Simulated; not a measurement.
Input (PBE0/def2-TZVPD):

Input:
```yaml
crystal:
  periodic: [false, false, false]
  atoms:
    - {symbol: C, position_ang: [0.00150420, 0.06782275, 0.35234476]}
    - {symbol: H, position_ang: [0.00420647, -0.06617570, 1.47074893]}
    - {symbol: C, position_ang: [0.00836434, 1.49076899, -0.15367575]}
    - {symbol: H, position_ang: [-0.87400686, 2.03508487, 0.22502747]}
    - {symbol: H, position_ang: [0.89948318, 2.02456257, 0.21948169]}
    - {symbol: C, position_ang: [1.24463462, -0.68990047, -0.13394913]}
    - {symbol: H, position_ang: [1.26512854, -0.68733128, -1.22899581]}
    - {symbol: H, position_ang: [2.15557123, -0.18983784, 0.21049222]}
    - {symbol: H, position_ang: [1.26778541, -1.72832745, 0.23041004]}
    - {symbol: C, position_ang: [-1.25354649, -0.67507850, -0.12613720]}
    - {symbol: H, position_ang: [-1.28085629, -0.67222569, -1.22103440]}
    - {symbol: H, position_ang: [-1.28673820, -1.71317120, 0.23839815]}
    - {symbol: H, position_ang: [-2.15631350, -0.16425497, 0.22397568]}
basis:
  gaussian:
    orbitals: def2-TZVPD
hamiltonian:
  xc: {name: PBE0}
total_charge: -1
output: {forces: true}
```

End of the output:

```
WARN dft: RAYON_NUM_THREADS=4 ignored (pool sized by the plan → 4); use --threads N
Functional definition: PBE0
integrals: 0.12 GiB planned
1155 factors; their error is unknown
mean field: 1.33 GiB planned
mean field evaluation 1: about -4282.2474 eV, gradient 5.3e1 eV
mean field evaluation 2: about -4251.5964 eV, gradient 9.5e1 eV
mean field evaluation 4: about -4289.2233 eV, gradient 7.6e0 eV
mean field evaluation 8: about -4289.4375 eV, gradient 2.7e-1 eV
mean field evaluation 16: about -4289.4055 eV, gradient 4.0e-4 eV
mean field -4289.40554052 eV, -157.6327461507 hartree, gradient 2.0e-5 eV, S^2 0.000000; 0 other end points of the search recorded, 0 dependent functions left out
the calculation of the forces begins
reference -4289.40558456 eV, -157.6327477692 hartree; 17, 17 occupied and 212, 212 virtual orbitals, 1155 factors
Total energy: -4289.40558456 eV, -157.6327477692 hartree
Atom 0 at     0.001504     0.067823     0.352345 Å, force    -0.001220    -0.123316    -0.156113 eV/Å
Atom 1 at     0.004206    -0.066176     1.470749 Å, force     0.000160     0.060094    -0.062782 eV/Å
Atom 2 at     0.008364     1.490769    -0.153676 Å, force    -0.000281    -0.155428     0.205056 eV/Å
Atom 3 at    -0.874007     2.035085     0.225027 Å, force    -0.007076     0.017673    -0.046228 eV/Å
Atom 4 at     0.899483     2.024563     0.219482 Å, force     0.006996     0.017590    -0.046272 eV/Å
Atom 5 at     1.244635    -0.689900    -0.133949 Å, force    -0.158792     0.079044     0.087907 eV/Å
Atom 6 at     1.265129    -0.687331    -1.228996 Å, force    -0.004638     0.000272    -0.035694 eV/Å
Atom 7 at     2.155571    -0.189838     0.210492 Å, force     0.020994     0.022818     0.008209 eV/Å
Atom 8 at     1.267785    -1.728327     0.230410 Å, force    -0.013594    -0.009511    -0.006762 eV/Å
Atom 9 at    -1.253546    -0.675079    -0.126137 Å, force     0.160265     0.077151     0.086909 eV/Å
Atom 10 at    -1.280856    -0.672226    -1.221034 Å, force     0.004418     0.000218    -0.035722 eV/Å
Atom 11 at    -1.286738    -1.713171     0.238398 Å, force     0.013437    -0.009671    -0.006846 eV/Å
Atom 12 at    -2.156313    -0.164255     0.223976 Å, force    -0.020670     0.023065     0.008339 eV/Å
Dipole moment:    -0.004048    -0.893283     0.400389 e Å
```
